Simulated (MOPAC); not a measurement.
# MNDOD run of BH5S (SMILES [BH3-][SH2+])

What is the vertical ionisation energy of BH5S at MNDOD? 

The calculation is run with MOPAC 23.2.5.

1 further run of the same task is left out (set aside as unsound or not needed).

## (1) The system as given

The species is BH5S (7 atoms), meant as a singlet with charge 0. As SMILES, `[BH3-][SH2+]`. Geometry: optimised at MNDOD.

Bond lengths: B1–S2 1.759 Å, B1–H3 1.180 Å, B1–H4 1.178 Å, B1–H5 1.180 Å, S2–H6 1.336 Å, S2–H7 1.336 Å. Angles: B1–S2–H6 107.5°, B1–S2–H7 107.5°, S2–B1–H3 108.5°, S2–B1–H4 112.7°, S2–B1–H5 108.5°, H6–S2–H7 96.4°, H3–B1–H4 109.2°, H3–B1–H5 108.9°, H4–B1–H5 109.2°.

## (2) The harmonic vibrations at MNDOD

Contents of mol.mop:

```
MNDOD FORCE THERMO(298,398,100) AUX(PRECISION=9) THREADS=1
frequencies of BH5S

B     -0.454952 1    -0.351143 1    -0.460688 1
S      0.536649 1     0.904900 1     0.269809 1
H     -1.579483 1     0.004876 1    -0.446004 1
H     -0.368715 1    -1.382926 1     0.101996 1
H     -0.113837 1    -0.491692 1    -1.581147 1
H      0.249670 1     0.934189 1     1.574686 1
H      1.772778 1     0.414266 1     0.400894 1
```

Launch:

```console
$ mopac mol.mop
```

mol.out:

```text
MOPAC v23.2.5
MNDOD CALCULATION RESULTS
[...]
           Empirical Formula: H5 B S  =     7 atoms
      MOLECULAR POINT GROUP   :   Cs
[...]
 DIPOLE           X         Y         Z       TOTAL
 POINT-CHG.     6.367     0.662    -1.111     6.497
 HYBRID        -1.097    -0.786     1.321     1.888
 SUM            5.270    -0.124     0.210     5.275
          GRADIENT NORM =   0.05779
[...]
          ZERO POINT ENERGY      35.212 KCAL/MOL
[...]
 FREQUENCY           208.73         S 2 -- H 6         +22.6% (209.4%)      1.8%
[...]
 FREQUENCY           747.42         B 1 -- H 3         +25.2% ( 70.0%)      4.6%
[...]
 FREQUENCY          2913.02         B 1 -- H 3         +46.6% ( 70.1%)     97.0%
[...]
 FREQUENCY          2913.27         B 1 -- H 4         +60.1% ( 79.6%)     99.2%
[...]
 FREQUENCY          2943.90         S 2 -- H 7         +47.6% ( 69.4%)     97.9%
[...]
 FREQUENCY          2964.24         S 2 -- H 6         +49.5% ( 70.0%)     98.5%
[...]
   TEMP. (K)   PARTITION FUNCTION   H.O.F.    ENTHALPY  HEAT CAPACITY ENTROPY
                                   KCAL/MOL   CAL/MOLE    CAL/K/MOL  CAL/K/MOL
 298.00  VIB.     0.1712D+01                   553.6774     4.9704     2.9263
         ROT.     0.7728D+04                   888.3052     2.9809    20.7720
         INT.     0.1323D+05                  1441.9826     7.9513    23.6983
         TRA.     0.3206D+27                  1480.5087     4.9681    37.5223
         TOT.                      -33.777    2922.4913    12.9194    61.2206
 298.00  VIB.     0.1712D+01                   553.6774     4.9704     2.9263
         ROT.     0.7728D+04                   888.3052     2.9809    20.7720
[...]
           FORCE CONSTANT IN CARTESIAN COORDINATES (Millidynes/A)
    ATOM   CHEMICAL       X               Y               Z
   NUMBER   SYMBOL  FORCE CONSTANT  FORCE CONSTANT  FORCE CONSTANT
      1       B        5.993678        7.146637        7.103309
      2       S        6.004968        6.129176        5.506667
      3       H        1.123355        4.195422        0.587180
      4       H        1.322527        1.482465        3.111121
      5       H        1.123365        1.393968        3.388623
      6       H        0.902973        1.021639        4.023446
      7       H        0.902964        4.557007        0.488087
[...]
 * JOB ENDED NORMALLY *
[...]
```

Wall time 0.1 s (1 thread of Arm Neoverse N1, shared host).

## (3) The doublet cation: a single-point energy at MNDOD

Contents of calc.mop:

```
MNDOD CHARGE=1 DISP 1SCF DOUBLET UHF AUX(PRECISION=9) THREADS=1
BH5S energy

B -0.454952 1 -0.351143 1 -0.460688 1
S 0.536649 1 0.904900 1 0.269809 1
H -1.579483 1 0.004876 1 -0.446004 1
H -0.368715 1 -1.382926 1 0.101996 1
H -0.113837 1 -0.491692 1 -1.581147 1
H 0.249670 1 0.934189 1 1.574686 1
H 1.772778 1 0.414266 1 0.400894 1
```

Launch:

```console
$ mopac calc.mop
```

calc.out:

```text
MOPAC v23.2.5
MNDOD CALCULATION RESULTS
[...]
           Empirical Formula: H5 B S  =     7 atoms
      MOLECULAR POINT GROUP   :   Cs
[...]
     SCF FIELD WAS ACHIEVED
[...]
                              SUM =        201.03230 KCAL/MOL = FINAL HEAT OF FORMATION
          TOTAL ENERGY            =       -320.86889 EV
          ELECTRONIC ENERGY       =       -821.21686 EV
          CORE-CORE REPULSION     =        500.34797 EV
          COSMO AREA              =         84.73 SQUARE ANGSTROMS
          COSMO VOLUME            =         67.68 CUBIC ANGSTROMS
          IONIZATION POTENTIAL    =         17.988632 EV
          ALPHA SOMO LUMO (EV)    =        -17.989 -6.082
          BETA  SOMO LUMO (EV)    =        -18.106 -9.992
          NO. OF ALPHA ELECTRONS  =          7
          NO. OF BETA  ELECTRONS  =          6
          MOLECULAR WEIGHT        =         47.9095         POINT GROUP:  Cs
[...]
                             CARTESIAN COORDINATES
   1    B       -0.454952000    -0.351143000    -0.460688000
   2    S        0.536649000     0.904900000     0.269809000
   3    H       -1.579483000     0.004876000    -0.446004000
   4    H       -0.368715000    -1.382926000     0.101996000
   5    H       -0.113837000    -0.491692000    -1.581147000
   6    H        0.249670000     0.934189000     1.574686000
   7    H        1.772778000     0.414266000     0.400894000
           Empirical Formula: H5 B S  =     7 atoms
      MOLECULAR POINT GROUP   :   Cs
[...]
              NET ATOMIC CHARGES AND DIPOLE CONTRIBUTIONS
  ATOM NO.   TYPE          CHARGE      No. of ELECS.   s-Pop       p-Pop       d-Pop
    1          B          -0.849633        3.8496     1.23877     2.61087
    2          S           1.863956        4.1360     1.35704     2.69861     0.08039
    3          H           0.058144        0.9419     0.94186
    4          H           0.153803        0.8462     0.84620
    5          H           0.058316        0.9417     0.94168
    6          H          -0.142288        1.1423     1.14229
    7          H          -0.142298        1.1423     1.14230
 DIPOLE           X         Y         Z       TOTAL
 POINT-CHG.     3.306     4.979     2.080     6.328
 HYBRID        -0.015    -0.389     0.152     0.418
 SUM            3.290     4.591     2.233     6.073
[...]
                    (S**2)  =    0.757742
[...]
 * JOB ENDED NORMALLY *
[...]
```

It took 0.04 s on 1 thread of Arm Neoverse N1, shared host.

## (4) Results

Level: MNDOD.

| quantity | value |
| --- | --- |
| run 2, MNDOD: heat of formation | -33.8 kcal/mol |
| run 2, MNDOD: lowest harmonic wavenumber | 209 cm⁻¹ |
| run 2, MNDOD: highest harmonic wavenumber | 2964 cm⁻¹ |
| run 2, MNDOD: zero-point energy | 147.3 kJ/mol |
| doublet cation: total energy | -11.79171 Eh |
| doublet cation: HOMO energy (over α and β) | -17.99 eV |
| doublet cation: LUMO energy (over α and β) | -9.99 eV |
| doublet cation: heat of formation | 201.0 kcal/mol |
| doublet cation: ⟨S²⟩ | 0.758 |
| vertical ionisation energy (to the doublet cation) | 10.182 eV |

The vertical ionisation energy comes to 10.18 eV (235 kcal/mol). All 15 modes (run 2, MNDOD) are real, so the shape is a minimum at this level.
